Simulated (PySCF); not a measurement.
# AlClO (SMILES [O]=[Al][Cl]) at CCSDT/STO-3G

What is the vertical singlet–triplet gap of AlClO at CCSDT/STO-3G? Input form: a Python script.

Program for the calculation: PySCF 2.14.0.

7 further runs of the same task are left out: 7 set aside as unsound or not needed.

## (1) The system as given

The species is AlClO (3 atoms), meant as a singlet with charge 0. SMILES: `[O]=[Al][Cl]`. The shape comes from GFN2-xTB, which is rough for such elements, and wasn't checked as a minimum.

Bond lengths: O1–Al2 1.566 Å, Al2–Cl3 2.014 Å. Angles: O1–Al2–Cl3 180.0°.

## (2) The energy at CCSDT/STO-3G

The input, run.py:

```python
from pyscf import gto, scf, cc

mol = gto.M(
    atom='''
O    0.107470   1.694260   0.245960
Al   0.009340   0.147220   0.021380
Cl  -0.116820  -1.841490  -0.267330
''',
    basis='sto-3g',
    verbose=3,
    charge=0,
    max_memory=1860,
)

mf = scf.RHF(mol)
mf.conv_tol = 1e-10
mf.kernel()
if not mf.converged:
    mf = mf.newton().run(mf.mo_coeff, mf.mo_occ)

mycc = cc.CCSDT(mf, frozen=11)
mycc.kernel()
energy = mycc.e_tot
print('E(%s) = %.9f' % ('CCSDT', energy))
```

Started as:

```console
OMP_NUM_THREADS=1 python run.py
```

Output:

```text
converged SCF energy = -767.437292341721
_make_eris_incore_RCCSDT

WARN: A large `blksize` is being used, which may cause large memory consumption
      for storing contraction intermediates. If memory is sufficient, consider using
      `pyscf.cc.rccsdt_highm.RCCSDT` instead.

RCCSDT converged
E(RCCSDT) = -767.5746778626661   E_corr = -0.137385520944809
E_corr(same-spin) = -0.0292783871512846
E_corr(oppo-spin) = -0.108107133793524
E(CCSDT) = -767.574677863
```

It took 1.2 s on 1 thread of Arm Neoverse V1, shared host; peak memory 0.1 GiB.

## (3) The triplet, same level

The input, input.xyz:

```xyz
3
AlClO
O      0.107470     1.694260     0.245960
Al     0.009340     0.147220     0.021380
Cl    -0.116820    -1.841490    -0.267330
```

The input, job.py:

```python
from pyscf import gto, cc

molecule = gto.M(
    atom='input.xyz',
    verbose=3,
    max_memory=1860,
    basis='sto-3g',
    spin=2,
    charge=0,
)

myscf = molecule.UHF()
myscf.conv_tol = 1e-10
myscf.kernel()
if not myscf.converged:
    myscf = myscf.newton().run(myscf.mo_coeff, myscf.mo_occ)

mycc = cc.CCSDT(myscf, frozen=11)
mycc.kernel()
energy = mycc.e_tot
print('E = %.10f Eh' % energy)
```

Started as:

```console
OMP_NUM_THREADS=1 python job.py
```

Output:

```text
WARN: HOMO -0.0145772015116495 >= LUMO -0.477459762584999

converged SCF energy = -767.372535587303  <S^2> = 2.008339  2S+1 = 3.0055542
_make_eris_incore_UCCSDT

WARN: A large `blksize_v_aaa` is being used, which may cause large memory consumption
      for storing contraction intermediates. If memory is sufficient, consider using
      `pyscf.cc.uccsdt_highm.UCCSDT` instead.

WARN: A large `blksize_v_aab` is being used, which may cause large memory consumption
      for storing contraction intermediates. If memory is sufficient, consider using
      `pyscf.cc.uccsdt_highm.UCCSDT` instead.

UCCSDT converged
E(UCCSDT) = -767.425569021075   E_corr = -0.05303343377199734
E_corr(same-spin) = -0.0102939642918418
E_corr(oppo-spin) = -0.0427394694801555
E = -767.4255690211 Eh
```

Wall time 2.5 s (1 thread of Arm Neoverse V1, shared host); peak memory 0.12 GiB.

## (4) Outcome

At CCSDT/STO-3G, 11 core orbitals frozen:

| quantity | value |
| --- | --- |
| singlet: total energy | -767.57468 Eh |
| singlet: dipole moment (Hartree–Fock density) | 0.40 D |
| singlet: HOMO energy (Hartree–Fock orbitals) | -7.43 eV |
| singlet: LUMO energy (Hartree–Fock orbitals) | 7.31 eV |
| singlet: HOMO–LUMO gap (Hartree–Fock orbitals) | 14.74 eV |
| singlet: correlation energy (11 core orbitals frozen) | -137.4 mEh |
| singlet: T1 diagnostic | 0.034 |
| triplet: total energy | -767.42557 Eh |
| triplet: dipole moment (Hartree–Fock density) | 2.70 D |
| triplet: HOMO energy (Hartree–Fock orbitals) (highest over α and β) | -2.46 eV |
| triplet: LUMO energy (Hartree–Fock orbitals) (lowest over α and β) | 6.61 eV |
| triplet: correlation energy (11 core orbitals frozen) | -53.0 mEh |
| triplet: ⟨S²⟩ of the reference determinant | 2.008 |
| triplet: T1 diagnostic | 0.017 |
| vertical energy of the triplet above the singlet | 4.057 eV |

At this shape the triplet lies 4.06 eV (94 kcal/mol) above the singlet. In a minimal basis such a difference can be off by several eV, whatever the method. The T1 diagnostic (singlet) of 0.034 is above the customary mark for such species, so a single reference may not serve. Mulliken charges (singlet) of the mean-field density run from -0.49 on O1 to +0.95 on Al2; they depend strongly on the basis.
